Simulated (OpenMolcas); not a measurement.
# NH+ (SMILES [NH+]) at 3 levels

Aim: a comparison of 3 runs (UM06-2X/6-31G**, UPBE0/6-31G**, ROMP2/6-31G**) of NH+. 

The calculation is run with OpenMolcas 26.06.

## (1) The structure to begin with

NH+ has 2 atoms, charge +1, and is taken as a doublet. As SMILES, `[NH+]`. The N1–H2 distance was set to 2.185 Å, away from the relaxed value.

## (2) The energy at UM06-2X/6-31G(d,p) (spherical functions) (run 1)

The input, mol.xyz:

```xyz
2

N      0.000000     0.000000    -1.092650
H      0.000000     0.000000     1.092650
```

The input, mol.inp:

```
* HN Kohn-Sham DFT
&GATEWAY
BASLIB=$CurrDir
COORD=mol.xyz
BASIS=6-31Gss
GROUP=NoSym
&SEWARD
GRIDINPUT
Grid=UltraFine
End of Grid
&SCF
UHF
CHARGE=1
SPIN=2
KSDFT=M062X
THRESHOLDS=1e-10 1e-07 1e-07 1e-05
PRORBITALS=1 1
```

The basis set 6-31G** is read from a file made from the Basis Set Exchange's data (not shown).

On the command line:

```bash
$ export MOLCAS_MEM=1860
$ pymolcas mol.inp > mol.log
```

Output:

```text
--- Start Module: gateway ---
[...]
--- Stop Module: gateway /rc=_RC_ALL_IS_WELL_ ---
--- Start Module: seward ---
[...]
      Basis functions           19
--- Stop Module: seward /rc=_RC_ALL_IS_WELL_ ---
--- Start Module: scf ---
[...]
       Convergence after  22 Iterations
[...]
::    Total KS-DFT energy                             -54.5761481566
[...]
      Total spin, S                                     0.7123109975
[...]
      Total electronic charge=    7.000000
      Total            charge=    1.000000
[...]
      Dipole Moment (debye):
      Origin of the operator (angstrom)=    0.0000    0.0000   -0.9459
                   X=  2.5560E-16               Y=  1.2000E-16               Z=  3.3246E+00           Total=  3.3246E+00
      Center of Charge (angstrom)
[...]
--- Stop Module: scf /rc=_RC_ALL_IS_WELL_ ---
[...]
```

Run time: 7.5 s. Hardware: 1 thread of Arm Neoverse V2, shared host; peak memory 0.37 GiB.

## (3) The energy at UPBE0/6-31G(d,p) (spherical functions) (run 2)

mol.xyz is that of step 2.

The input, mol.inp:

```
&GATEWAY
BasLib
$CurrDir
Coord
mol.xyz
Basis
6-31Gss
Group
NoSym
&SEWARD
GridInput
Grid=UltraFine
End of Grid
&SCF
UHF
Charge
1
Spin
2
KSDFT
PBE0
Thresholds
1e-10 1e-07 1e-07 1e-05
PrOrbitals
1 1
```

The basis set 6-31G** is read from a file made from the Basis Set Exchange's data (not shown).

On the command line:

```bash
$ export MOLCAS_MEM=1860
$ pymolcas mol.inp > mol.log
```

Output:

```text
--- Start Module: gateway ---
[...]
--- Stop Module: gateway /rc=_RC_ALL_IS_WELL_ ---
--- Start Module: seward ---
[...]
      Basis functions           19
--- Stop Module: seward /rc=_RC_ALL_IS_WELL_ ---
--- Start Module: scf ---
[...]
       Convergence after  22 Iterations
[...]
::    Total KS-DFT energy                             -54.5362810357
[...]
      Total spin, S                                     0.7032099946
[...]
      Total electronic charge=    7.000000
      Total            charge=    1.000000
[...]
      Dipole Moment (debye):
      Origin of the operator (angstrom)=    0.0000    0.0000   -0.9459
                   X= -4.6158E-16               Y= -9.5934E-15               Z=  3.4080E+00           Total=  3.4080E+00
      Center of Charge (angstrom)
[...]
--- Stop Module: scf /rc=_RC_ALL_IS_WELL_ ---
[...]
```

It took 6 s on 1 thread of Arm Neoverse V2, shared host; peak memory 0.37 GiB.

## (4) The energy at ROMP2/6-31G(d,p) (spherical functions) (run 3)

mol.xyz is that of step 3.

The input, mol.inp:

```
* HN ROMP2

&gateway
 baslib=$CurrDir
 coord=mol.xyz
 basis=6-31Gss
 group=NoSym

&seward

&scf
 uhf
 charge=1
 spin=2
 thresholds=1e-10 1e-07 1e-07 1e-05
 prorbitals=1 1

&rasscf
 fileorb=$Project.UnaOrb
 spin=2
 nactel=1 0 0
 inactive=3
 ras2=1
 outorbitals=Canonical
 orblisting=Nothing

&caspt2
 ipea=0.0
 frozen=1
```

The basis set 6-31G** is read from a file made from the Basis Set Exchange's data (not shown).

On the command line:

```bash
$ export MOLCAS_MEM=1860
$ pymolcas mol.inp > mol.log
```

Output:

```text
--- Start Module: gateway ---
[...]
--- Stop Module: gateway /rc=_RC_ALL_IS_WELL_ ---
[...]
      Basis functions           19
[...]
       Convergence after  22 Iterations
[...]
::    Total SCF energy                                -54.3804636926
[...]
      Total spin, S                                     0.8550709651
[...]
--- Start Module: rasscf ---
[...]
      Number of active orbitals                  1
[...]
      Spin quantum number                      0.5
[...]
      Active orbitals                            1
[...]
      Number of CSFs                             1
[...]
      Number of root(s) required                 1
[...]
      Convergence after 10 iterations
[...]
      printout of CI-coefficients larger than  0.05 for root  1
      energy=     -54.323255
      conf/sym  1     Coeff  Weight
             1  u   1.00000 1.00000
      Natural orbitals and occupation numbers for root  1
      sym 1:   1.000000
      ************************************************************************************************************************
      *                                                    Final results                                                     *
[...]
::    RASSCF root number  1 Total energy:    -54.32325479
[...]
      Total electronic charge=    7.000000
      Total            charge=    1.000000
[...]
      Dipole Moment (debye):
      Origin of the operator (angstrom)=    0.0000    0.0000   -0.9459
                   X= -6.9045E-14               Y= -1.6443E-14               Z=  6.0747E+00           Total=  6.0747E+00
      Center of Charge (angstrom)
[...]
--- Stop Module: rasscf /rc=_RC_ALL_IS_WELL_ ---
--- Start Module: caspt2 ---
[...]
      E2 (Variational):          -0.1109558561
      Total energy:             -54.4342106453
[...]
      Reference weight:           0.94501
[...]
::    CASPT2 Root  1     Total energy:    -54.43421065
[...]
```

It took 2.8 s on 1 thread of Arm Neoverse V2, shared host; peak memory 0.37 GiB.

## (5) All runs side by side

| run | level | integration grid | frozen core orbitals | energy (Eh) | HOMO energy (eV) | LUMO energy (eV) | ⟨S²⟩ | wall time |
| --- | --- | --- | --- | --- | --- | --- | --- | --- |
| 1 | UM06-2X/6-31G** (spherical functions) | UltraFine | – | -54.576148 | -18.71 | -14.61 | 1.220 | 7.5 s |
| 2 | UPBE0/6-31G** (spherical functions) | UltraFine | – | -54.536281 | -17.93 | -16.33 | 1.198 | 6 s |
| 3 | ROMP2/6-31G** (spherical functions) | – | 1 | -54.434211 | – | – | – | 2.8 s |

## (6) Outcome

| quantity | value |
| --- | --- |
| run 3: total energy | -54.43421 Eh |

Totals of different functionals can't be ranked against each other. Spin contamination of the reference: run 1 ⟨S²⟩ = 1.22, run 2 ⟨S²⟩ = 1.20. All runs together took 16 s, the longest 7.5 s.
